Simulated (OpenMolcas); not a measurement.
# One shape, several levels: AlH (SMILES [AlH])

We compute a comparison of 6 runs (M06-2X/6-311G, PBE/6-311G, UB3LYP/6-311G, UPBE/6-311G, r2SCAN/6-311G, CCSD(T)/6-311G) of AlH. 

Program for the calculation: OpenMolcas 26.06.

3 further runs of the same task are left out: 3 set aside as unsound or not needed.

## (1) The system as given

AlH: 2 atoms, total charge 0, spin state singlet. As SMILES, `[AlH]`. The Al1–H2 distance was set to 2.497 Å, away from the relaxed value.

## (2) The energy at M06-2X/6-311G (run 1)

mol.inp

```
* AlH Kohn-Sham DFT
&GATEWAY
BasLib=$CurrDir
Coord
2
angstrom
Al       0.000000       0.000000      -0.857990
H        0.000000       0.000000       1.639110
Basis=6-311G
Group=NoSym
&SEWARD
GridInput
Grid=UltraFine
End of Grid
&SCF
KSDFT=M062X
Thresholds=1e-10 1e-07 1e-07 1e-05
PrOrbitals=1 1
```

The basis set 6-311G is read from a file made from the Basis Set Exchange's data (not shown).

On the command line:

```
$ export MOLCAS_MEM=1860
$ pymolcas mol.inp > mol.log
```

Standard output:

```text
--- Start Module: gateway ---
[...]
--- Stop Module: gateway /rc=_RC_ALL_IS_WELL_ ---
--- Start Module: seward ---
[...]
      Basis functions           24
--- Stop Module: seward /rc=_RC_ALL_IS_WELL_ ---
--- Start Module: scf ---
[...]
       Convergence after  11 Iterations
[...]
::    Total KS-DFT energy                            -242.9011832010
[...]
      Total spin, S                                     0.0000000000
[...]
      Total electronic charge=   14.000000
      Total            charge=   -0.000000
[...]
      Dipole Moment (debye):
      Origin of the operator (angstrom)=    0.0000    0.0000   -0.7681
                   X= -1.9239E-16               Y=  2.1384E-15               Z= -3.8081E+00           Total=  3.8081E+00
      Quadrupole Moment (debye*angstrom):
[...]
--- Stop Module: scf /rc=_RC_ALL_IS_WELL_ ---
[...]
```

Wall time 3.6 s (1 thread of Arm Neoverse V1, shared host); peak memory 0.37 GiB.

## (3) The energy at PBE/6-311G (run 2)

mol.inp

```
>>> EXPORT MOLCAS_PRINT=2
&GATEWAY
BASLIB
$CurrDir
COORD
2
angstrom
Al       0.000000       0.000000      -0.857990
H        0.000000       0.000000       1.639110
BASIS
6-311G
GROUP
NoSym
&SEWARD
GRIDINPUT
Grid=UltraFine
End of Grid
&SCF
KSDFT
PBE
THRESHOLDS
1e-10 1e-07 1e-07 1e-05
PRORBITALS
1 1
```

The basis set 6-311G is read from a file made from the Basis Set Exchange's data (not shown).

On the command line:

```
$ export MOLCAS_MEM=1860
$ pymolcas mol.inp > mol.log
```

Standard output:

```text
--- Start Module: gateway ---
[...]
--- Stop Module: gateway /rc=_RC_ALL_IS_WELL_ ---
--- Start Module: seward ---
[...]
      Basis functions           24
--- Stop Module: seward /rc=_RC_ALL_IS_WELL_ ---
--- Start Module: scf ---
[...]
       Convergence after  13 Iterations
[...]
::    Total KS-DFT energy                            -242.7899318613
[...]
      Total spin, S                                     0.0000000000
[...]
      Total electronic charge=   14.000000
      Total            charge=   -0.000000
[...]
      Dipole Moment (debye):
      Origin of the operator (angstrom)=    0.0000    0.0000   -0.7681
                   X= -2.7245E-16               Y= -4.3503E-16               Z= -3.1386E+00           Total=  3.1386E+00
      Quadrupole Moment (debye*angstrom):
[...]
--- Stop Module: scf /rc=_RC_ALL_IS_WELL_ ---
[...]
```

Wall time 3.3 s (1 thread of Arm Neoverse V1, shared host); peak memory 0.37 GiB.

Run 3 isn't shown in full; the table further down has it.

## (4) A single-point energy at UPBE/6-311G (run 4)

mol.inp

```
&GATEWAY
 BasLib=$CurrDir
 Coord
 2
 angstrom
 Al       0.000000       0.000000      -0.857990
 H        0.000000       0.000000       1.639110
 Basis=6-311G
 Group=NoSym

&SEWARD
 GridInput
 Grid=UltraFine
 End of Grid

&SCF
 UHF
 KSDFT=PBE
 Thresholds=1e-10 1e-07 1e-07 1e-05
 Scramble=0.25
 PrOrbitals=1 1
```

The basis set 6-311G is read from a file made from the Basis Set Exchange's data (not shown).

On the command line:

```
$ export MOLCAS_MEM=1860
$ pymolcas mol.inp > mol.log
```

Standard output:

```text
--- Start Module: gateway ---
[...]
--- Stop Module: gateway /rc=_RC_ALL_IS_WELL_ ---
--- Start Module: seward ---
[...]
      Basis functions           24
--- Stop Module: seward /rc=_RC_ALL_IS_WELL_ ---
--- Start Module: scf ---
[...]
       Convergence after  18 Iterations
[...]
::    Total KS-DFT energy                            -242.7899318613
[...]
      Total spin, S                                    -0.0000000000
[...]
      Total electronic charge=   14.000000
      Total            charge=   -0.000000
[...]
      Dipole Moment (debye):
      Origin of the operator (angstrom)=    0.0000    0.0000   -0.7681
                   X= -5.9308E-09               Y= -4.3882E-08               Z= -3.1386E+00           Total=  3.1386E+00
      Quadrupole Moment (debye*angstrom):
[...]
--- Stop Module: scf /rc=_RC_ALL_IS_WELL_ ---
[...]
```

Wall time 5.1 s (1 thread of Arm Neoverse V1, shared host); peak memory 0.37 GiB.

Run 5 isn't shown in full; the table further down has it.

## (5) The energy at CCSD(T)/6-311G (run 6)

mol.inp

```
* AlH CCSD(T)

&GATEWAY
  BASLIB=$CurrDir
  COORD
  2
  angstrom
  Al       0.000000       0.000000      -0.857990
  H        0.000000       0.000000       1.639110
  BASIS=6-311G
  GROUP=NoSym

&SEWARD

&SCF
  THRESHOLDS=1e-10 1e-07 1e-07 1e-05
  PRORBITALS=1 1

&RASSCF
  FILEORB=$Project.ScfOrb
  SPIN=1
  NACTEL=0 0 0
  INACTIVE=7
  RAS2=0
  OUTORBITALS=Canonical
  ORBLISTING=Nothing

&MOTRA
  JOBIPH
  FROZEN=5

&CCSDT
  CCT
  TRIPLES=2
  ITERATIONS=80
  ACCURACY=1e-08
  EXTRAPOLATION=5 4
```

The basis set 6-311G is read from a file made from the Basis Set Exchange's data (not shown).

On the command line:

```
$ export MOLCAS_MEM=1860
$ pymolcas mol.inp > mol.log
```

Standard output:

```text
--- Start Module: gateway ---
[...]
--- Stop Module: gateway /rc=_RC_ALL_IS_WELL_ ---
[...]
      Basis functions           24
[...]
       Convergence after   9 Iterations
[...]
::    Total SCF energy                               -242.3949438906
[...]
      Total spin, S                                     0.0000000000
[...]
      Number of active orbitals                  0
[...]
      Spin quantum number                      0.0
[...]
      Active orbitals                            0
[...]
      Number of CSFs                             1
[...]
      Number of root(s) required                 1
[...]
      Convergence after  4 iterations
[...]
      Natural orbitals and occupation numbers for root  1
      ************************************************************************************************************************
      *                                                    Final results                                                     *
      ************************************************************************************************************************
[...]
::    RASSCF root number  1 Total energy:   -242.39494389
[...]
      Total electronic charge=   14.000000
      Total            charge=   -0.000000
[...]
      Dipole Moment (debye):
      Origin of the operator (angstrom)=    0.0000    0.0000   -0.7681
                   X= -8.3922E-16               Y=  1.3252E-15               Z= -4.0366E+00           Total=  4.0366E+00
      Quadrupole Moment (debye*angstrom):
[...]
--- Start Module: motra ---
[...]
      *** WARNING: Default frozen orbitals is overwritten by user input.
      *** Default values:   2
[...]
--- Stop Module: motra /rc=_RC_ALL_IS_WELL_ ---
--- Start Module: ccsdt ---
[...]
      Convergence after                    15  Iterations
      Total energy (diff) :    -242.45679402      -0.00000000
[...]
 METHOD                       : CCSD+T(CCSD)+<T3(1)WT1> = CCSD(T)
[...]
       CCSD     =      -242.4567940248859
[...]
--- Stop Module: ccsdt /rc=_RC_ALL_IS_WELL_ ---
[...]
```

It took 2.3 s on 1 thread of Arm Neoverse V1, shared host; peak memory 0.37 GiB.

## (6) Overview of the runs

```tsv
run	level	scramble	integration grid	energy (Eh)	dipole moment (D) of the reference	HOMO energy (eV)	LUMO energy (eV)	wall time
1	M06-2X/6-311G	–	UltraFine	-242.901183	3.81	-6.35	-1.66	3.6 s
2	PBE/6-311G	–	UltraFine	-242.789932	3.14	-4.76	-3.03	3.3 s
3	UB3LYP/6-311G	0.25	UltraFine	-242.953710	3.49	-5.46	-2.49	5.7 s
4	UPBE/6-311G	0.25	UltraFine	-242.789932	3.14	-4.76	-3.03	5.1 s
5	r2SCAN/6-311G	–	UltraFine	-242.889068	3.24	-4.96	-2.91	3.9 s
6	CCSD(T)/6-311G	–	–	-242.457379	4.04	-7.60	0.10	2.3 s
```

## (7) Outcome

| quantity | value |
| --- | --- |
| run 6: total energy | -242.45738 Eh |
| run 6: dipole moment (mean-field density) | 4.04 D |
| run 6: HOMO energy (Hartree–Fock orbitals) | -7.60 eV |
| run 6: LUMO energy (Hartree–Fock orbitals) | 0.10 eV |
| run 6: HOMO–LUMO gap (Hartree–Fock orbitals) | 7.70 eV |
| run 6: correlation energy (5 core orbitals frozen) | -62.4 mEh |
| run 6: (T) correction | -0.58 mEh |

In words: Over runs 1, 2, 3, 4, 5 the dipole moment (its size) runs from 3.14 D (PBE/6-311G) to 3.81 D (M06-2X/6-311G). Over runs 1, 2, 3, 4, 5 the HOMO–LUMO gap runs from 1.73 eV (PBE/6-311G) to 4.69 eV (M06-2X/6-311G). Totals of different functionals can't be ranked against each other. All runs together took 24 s, the longest 5.7 s.
